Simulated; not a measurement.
## Band gap of TaNO (P2₁/c, No. 14) at several levels of theory

No measured value is used here.

| level (code) | value (eV) | cell (Å³/atom) |
|---|---|---|
| LDA | 1.83 | 10.76 |
| PBEsol+SOC | 1.87 (indirect) | 10.76 |
| r²SCAN+SOC | ? | 10.76 |
| r²SCAN+rVV10 | 2.32 | 10.60 |
| dielectric-dependent PBEsol hybrid | 2.69 | 10.76 |
| HSE06+SOC | ? | 10.76 |
| PBE0 | ? | 10.76 |
| r²SCAN0 | 4.11 | 10.76 |
| r²SCANh | 3.02 | 10.76 |

What belongs in the gaps?


- r²SCAN+SOC, value (eV): 2.30 (indirect)
- HSE06+SOC, value (eV): 3.10 (indirect)
- PBE0, value (eV): 3.84

Computed values are for a static lattice. Levels without +SOC have no spin–orbit coupling; where heavier elements are present it shifts gaps, mostly down, and can invert bands.  Values are at the measured cell; r²SCAN+rVV10 at the level's own equilibrium cell. Cutoffs and k meshes differ between the levels. The program's density-functional and Hartree–Fock values are scalar-relativistic unless marked +SOC, with PAW data made under PBE.
